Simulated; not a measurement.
# How the enthalpy of formation of GeS (Pnma, No. 62) moves with the method

No measured value is used here.

| level (code) | value (eV/atom) |
|---|---|
| LDA | -0.322 |
| PBE | -0.269 |
| PBEsol | -0.309 |
| PBE-D3(BJ) | -0.354 |
| PBE-D4 | -0.383 |

Each level is taken at its own relaxed cell. In the PBE-D3(BJ) and PBE-D4 runs an interatomic distance lies near a switch of the dispersion term, which can move the cell. The values are static-lattice 0 K energies relative to diamond-structure Ge and α-S, with no zero-point or thermal term. The program's density-functional and Hartree–Fock values are scalar-relativistic unless marked +SOC, with PAW data made under PBE.

The program is a quantum-chemistry and plane-wave code.
